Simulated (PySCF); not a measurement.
**LiF (SMILES [Li][F]) at CCSD(T)/cc-pVTZ**

What is the energy change on altering one bond length of LiF at CCSD(T)/cc-pVTZ? 

The results are computed with PySCF 2.14.0.

5 further runs of the same task are left out: 5 set aside as unsound or not needed.

## 1. Starting point

LiF: 2 atoms, total charge 0, spin state singlet. As SMILES, `[Li][F]`. The shape is that of a PBE0-D4/def2-TZVP optimisation.

Bond lengths: Li1–F2 1.560 Å.

## 2. The energy at CCSD(T)/cc-pVTZ

File job.py:

```python
# [Li][F]
from pyscf import gto, cc

system = gto.M(
    atom='Li -0.664430 0.218370 -0.344950; F 0.664430 -0.218370 0.344950',
    verbose=4,
    spin=0,
    basis='cc-pvtz',
    max_memory=1860,
    charge=0,
)

myscf = system.RHF()
myscf.conv_tol = 1e-10
myscf.kernel()
if not myscf.converged:
    myscf = myscf.newton().run(myscf.mo_coeff, myscf.mo_occ)

mycc = cc.CCSD(myscf, frozen=1)
mycc.kernel()
e_t = mycc.ccsd_t()
energy = mycc.e_tot + e_t
print('Final energy', energy)
```

Started as:

```console
$ OMP_NUM_THREADS=1 python job.py
```

Log:

```text
PySCF version 2.14.0

[INPUT] num. atoms = 2
[INPUT] num. electrons = 12
[INPUT] charge = 0
[INPUT] spin (= nelec alpha-beta = 2S) = 0
[INPUT] symmetry False subgroup None
[INPUT] Mole.unit = angstrom
[INPUT] Symbol           X                Y                Z      unit          X                Y                Z       unit  Magmom
[INPUT]  1 Li    -0.664430000000   0.218370000000  -0.344950000000 AA   -1.255590728945   0.412659493821  -0.651861026669 Bohr   0.0
[INPUT]  2 F      0.664430000000  -0.218370000000   0.344950000000 AA    1.255590728945  -0.412659493821   0.651861026669 Bohr   0.0

nuclear repulsion = 9.16077000317183
number of shells = 18
number of NR pGTOs = 85
number of NR cGTOs = 60
basis = cc-pvtz
ecp = {}

******** <class 'pyscf.scf.hf.RHF'> ********
method = RHF
initial guess = minao
damping factor = 0
level_shift factor = 0
DIIS = <class 'pyscf.scf.diis.CDIIS'>
diis_start_cycle = 1
diis_space = 8
diis_damp = 0
SCF conv_tol = 1e-10
SCF conv_tol_grad = None
SCF max_cycles = 50
direct_scf = True
direct_scf_tol = 1e-13
Set gradient conv threshold to 1e-05
Initial guess from minao.
init E= -106.577104762904
  HOMO = -0.687900596123949  LUMO = -0.059294844779906  gap/eV = 17.10523
cycle= 1 E= -106.903696987817  delta_E= -0.327  |g|= 0.659  |ddm|= 0.823
  HOMO = -0.310815022036174  LUMO = -0.00747887273649539  gap/eV = 8.25420
cycle= 2 E= -106.942180438631  delta_E= -0.0385  |g|= 0.545  |ddm|= 0.497
  HOMO = -0.463313795147645  LUMO = -0.0048795207342156  gap/eV = 12.47463
cycle= 3 E= -106.980004673575  delta_E= -0.0378  |g|= 0.0229  |ddm|= 0.179
  HOMO = -0.474221188777654  LUMO = -0.00367546197750102  gap/eV = 12.80420
cycle= 4 E= -106.980109453125  delta_E= -0.000105  |g|= 0.00311  |ddm|= 0.0195
  HOMO = -0.474399181182382  LUMO = -0.00345770081968233  gap/eV = 12.81497
cycle= 5 E= -106.98011461686  delta_E= -5.16e-06  |g|= 0.000774  |ddm|= 0.00409
  HOMO = -0.474278946949136  LUMO = -0.00342727917059982  gap/eV = 12.81253
cycle= 6 E= -106.980115075164  delta_E= -4.58e-07  |g|= 0.00018  |ddm|= 0.00138
  HOMO = -0.474260647725949  LUMO = -0.0034322154416806  gap/eV = 12.81189
cycle= 7 E= -106.980115094104  delta_E= -1.89e-08  |g|= 2.74e-05  |ddm|= 0.000326
  HOMO = -0.474262039290658  LUMO = -0.00343308270704767  gap/eV = 12.81191
cycle= 8 E= -106.98011509449  delta_E= -3.87e-10  |g|= 3.9e-06  |ddm|= 3.69e-05
  HOMO = -0.474262269930829  LUMO = -0.00343319178475099  gap/eV = 12.81191
cycle= 9 E= -106.980115094502  delta_E= -1.14e-11  |g|= 8.99e-07  |ddm|= 7.29e-06
  HOMO = -0.474262433306852  LUMO = -0.00343318043950269  gap/eV = 12.81192
Extra cycle  E= -106.980115094503  delta_E= -8.24e-13  |g|= 4.02e-07  |ddm|= 1.05e-06
converged SCF energy = -106.980115094503

******** <class 'pyscf.cc.ccsd.CCSD'> ********
CC2 = 0
CCSD nocc = 5, nmo = 59
frozen orbitals 1
max_cycle = 50
direct = 0
conv_tol = 1e-07
conv_tol_normt = 1e-05
diis_space = 6
diis_start_cycle = 0
diis_start_energy_diff = 1e+09
Init t2, MP2 energy = -107.271462204708  E_corr(MP2) -0.291347110205397
Init E_corr(CCSD) = -0.291347110205455
cycle = 1  E_corr(CCSD) = -0.283642030680566  dE = 0.00770507952  norm(t1,t2) = 0.0441163
cycle = 2  E_corr(CCSD) = -0.290708098888001  dE = -0.00706606821  norm(t1,t2) = 0.0157709
cycle = 3  E_corr(CCSD) = -0.290138776149191  dE = 0.000569322739  norm(t1,t2) = 0.0115331
cycle = 4  E_corr(CCSD) = -0.290500246490381  dE = -0.000361470341  norm(t1,t2) = 0.00337142
cycle = 5  E_corr(CCSD) = -0.290608810044262  dE = -0.000108563554  norm(t1,t2) = 0.00123227
cycle = 6  E_corr(CCSD) = -0.290601289085907  dE = 7.52095836e-06  norm(t1,t2) = 0.000370865
cycle = 7  E_corr(CCSD) = -0.290576799335823  dE = 2.44897501e-05  norm(t1,t2) = 0.000145417
cycle = 8  E_corr(CCSD) = -0.290571468150982  dE = 5.33118484e-06  norm(t1,t2) = 5.02241e-05
cycle = 9  E_corr(CCSD) = -0.29057474766595  dE = -3.27951497e-06  norm(t1,t2) = 1.63709e-05
cycle = 10  E_corr(CCSD) = -0.290574998033036  dE = -2.50367086e-07  norm(t1,t2) = 8.80339e-06
cycle = 11  E_corr(CCSD) = -0.290575076439132  dE = -7.84060964e-08  norm(t1,t2) = 3.87721e-06
CCSD converged
E(CCSD) = -107.2706901709418  E_corr = -0.2905750764391321
CCSD(T) correction = -0.00774301924302084
Final energy -107.27843319018486
```

Wall time 3.6 s (1 thread of Arm Neoverse V1, shared host); peak memory 0.18 GiB.

## 3. The distorted shape

File calc.py:

```python
from pyscf import gto, cc

mol = gto.M(
    atom=[
    ('Li', (-0.863741, 0.283875, -0.448426)),
    ('F', (0.664430, -0.218370, 0.344950)),
],
    verbose=4,
    spin=0,
    max_memory=1860,
    basis='cc-pvtz',
    charge=0,
)

mf = mol.RHF()
mf.conv_tol = 1e-10
mf.kernel()
if not mf.converged:
    mf = mf.newton().run(mf.mo_coeff, mf.mo_occ)

mycc = cc.CCSD(mf, frozen=1)
mycc.kernel()
e_t = mycc.ccsd_t()
energy = mycc.e_tot + e_t
print('E = %.10f Eh' % energy)
```

Started as:

```console
$ OMP_NUM_THREADS=1 python calc.py
```

Log:

```text
PySCF version 2.14.0

[INPUT] num. atoms = 2
[INPUT] num. electrons = 12
[INPUT] charge = 0
[INPUT] spin (= nelec alpha-beta = 2S) = 0
[INPUT] symmetry False subgroup None
[INPUT] Mole.unit = angstrom
[INPUT] Symbol           X                Y                Z      unit          X                Y                Z       unit  Magmom
[INPUT]  1 Li    -0.863741000000   0.283875000000  -0.448426000000 AA   -1.632233932558   0.536446003611  -0.847402327134 Bohr   0.0
[INPUT]  2 F      0.664430000000  -0.218370000000   0.344950000000 AA    1.255590728945  -0.412659493821   0.651861026669 Bohr   0.0

nuclear repulsion = 7.96598021465118
number of shells = 18
number of NR pGTOs = 85
number of NR cGTOs = 60
basis = cc-pvtz
ecp = {}

******** <class 'pyscf.scf.hf.RHF'> ********
method = RHF
initial guess = minao
damping factor = 0
level_shift factor = 0
DIIS = <class 'pyscf.scf.diis.CDIIS'>
diis_start_cycle = 1
diis_space = 8
diis_damp = 0
SCF conv_tol = 1e-10
SCF conv_tol_grad = None
SCF max_cycles = 50
direct_scf = True
direct_scf_tol = 1e-13
Set gradient conv threshold to 1e-05
Initial guess from minao.
init E= -106.538165871663
  HOMO = -0.66127706223091  LUMO = -0.0605901793097399  gap/eV = 16.34552
cycle= 1 E= -106.892585941262  delta_E= -0.354  |g|= 0.648  |ddm|= 0.785
  HOMO = -0.281614208355429  LUMO = -0.0154344411128644  gap/eV = 7.24312
cycle= 2 E= -106.92809913611  delta_E= -0.0355  |g|= 0.56  |ddm|= 0.504
  HOMO = -0.43660894147132  LUMO = -0.0122776148760515  gap/eV = 11.54664
cycle= 3 E= -106.968740519368  delta_E= -0.0406  |g|= 0.0247  |ddm|= 0.187
  HOMO = -0.448654539677888  LUMO = -0.0110173116617247  gap/eV = 11.90872
cycle= 4 E= -106.968847128763  delta_E= -0.000107  |g|= 0.00321  |ddm|= 0.018
  HOMO = -0.449269199302115  LUMO = -0.0107598611843862  gap/eV = 11.93245
cycle= 5 E= -106.968851117265  delta_E= -3.99e-06  |g|= 0.00061  |ddm|= 0.00351
  HOMO = -0.449211136835512  LUMO = -0.0107168097462971  gap/eV = 11.93204
cycle= 6 E= -106.968851352342  delta_E= -2.35e-07  |g|= 8.92e-05  |ddm|= 0.000977
  HOMO = -0.449198096552402  LUMO = -0.010715697869303  gap/eV = 11.93171
cycle= 7 E= -106.968851357748  delta_E= -5.41e-09  |g|= 1.42e-05  |ddm|= 0.000188
  HOMO = -0.44919656009238  LUMO = -0.0107157011547478  gap/eV = 11.93167
cycle= 8 E= -106.968851357933  delta_E= -1.85e-10  |g|= 2.91e-06  |ddm|= 3.25e-05
  HOMO = -0.449196632111263  LUMO = -0.0107156610461576  gap/eV = 11.93167
cycle= 9 E= -106.968851357941  delta_E= -7.73e-12  |g|= 5.89e-07  |ddm|= 5.8e-06
  HOMO = -0.449196750307501  LUMO = -0.0107156399442871  gap/eV = 11.93168
Extra cycle  E= -106.968851357941  delta_E= -1.99e-13  |g|= 2.92e-07  |ddm|= 9.87e-07
converged SCF energy = -106.968851357941

******** <class 'pyscf.cc.ccsd.CCSD'> ********
CC2 = 0
CCSD nocc = 5, nmo = 59
frozen orbitals 1
max_cycle = 50
direct = 0
conv_tol = 1e-07
conv_tol_normt = 1e-05
diis_space = 6
diis_start_cycle = 0
diis_start_energy_diff = 1e+09
Init t2, MP2 energy = -107.262186986042  E_corr(MP2) -0.293335628100987
Init E_corr(CCSD) = -0.293335628101037
cycle = 1  E_corr(CCSD) = -0.284235537563003  dE = 0.00910009054  norm(t1,t2) = 0.0485867
cycle = 2  E_corr(CCSD) = -0.292015242840529  dE = -0.00777970528  norm(t1,t2) = 0.0187048
cycle = 3  E_corr(CCSD) = -0.291271845834144  dE = 0.000743397006  norm(t1,t2) = 0.0147611
cycle = 4  E_corr(CCSD) = -0.29160532721616  dE = -0.000333481382  norm(t1,t2) = 0.00420795
cycle = 5  E_corr(CCSD) = -0.291764395567323  dE = -0.000159068351  norm(t1,t2) = 0.00183736
cycle = 6  E_corr(CCSD) = -0.291765963116877  dE = -1.56754955e-06  norm(t1,t2) = 0.000537001
cycle = 7  E_corr(CCSD) = -0.291732685012063  dE = 3.32781048e-05  norm(t1,t2) = 0.000238829
cycle = 8  E_corr(CCSD) = -0.291722247657621  dE = 1.04373544e-05  norm(t1,t2) = 8.43084e-05
cycle = 9  E_corr(CCSD) = -0.291726409970181  dE = -4.16231256e-06  norm(t1,t2) = 2.82298e-05
cycle = 10  E_corr(CCSD) = -0.291727674366575  dE = -1.26439639e-06  norm(t1,t2) = 1.48189e-05
cycle = 11  E_corr(CCSD) = -0.291727653923882  dE = 2.04426939e-08  norm(t1,t2) = 6.85701e-06
CCSD converged
E(CCSD) = -107.260579011865  E_corr = -0.2917276539238816
CCSD(T) correction = -0.00805039690537586
E = -107.2686294088 Eh
```

Wall time 3.6 s (1 thread of Arm Neoverse V1, shared host); peak memory 0.18 GiB.

## 4. Summary of results

At CCSD(T)/cc-pVTZ, 1 core orbital frozen:

```
                                                          quantity          value
                                         first shape: total energy  -107.27843 Eh
                 first shape: dipole moment (Hartree–Fock density)         6.40 D
                  first shape: HOMO energy (Hartree–Fock orbitals)      -12.91 eV
                  first shape: LUMO energy (Hartree–Fock orbitals)       -0.09 eV
                first shape: HOMO–LUMO gap (Hartree–Fock orbitals)       12.81 eV
           first shape: correlation energy (1 core orbital frozen)     -298.3 mEh
                                       first shape: (T) correction      -7.74 mEh
                                        first shape: T1 diagnostic          0.014
                                     distorted shape: total energy  -107.26863 Eh
             distorted shape: dipole moment (Hartree–Fock density)         7.41 D
              distorted shape: HOMO energy (Hartree–Fock orbitals)      -12.22 eV
              distorted shape: LUMO energy (Hartree–Fock orbitals)       -0.29 eV
            distorted shape: HOMO–LUMO gap (Hartree–Fock orbitals)       11.93 eV
       distorted shape: correlation energy (1 core orbital frozen)     -299.8 mEh
                                   distorted shape: (T) correction      -8.05 mEh
                                    distorted shape: T1 diagnostic          0.016
energy change with the Li1–F2 bond stretched from 1.560 to 1.794 Å       0.267 eV
```

With the Li1–F2 bond stretched from 1.560 to 1.794 Å the energy rises by 0.27 eV (25.7 kJ/mol). The first shape isn't relaxed at this level, so the change isn't measured from a minimum. The triples (first shape) make up 2.6 % of the correlation energy. The triples (distorted shape) make up 2.7 % of the correlation energy.
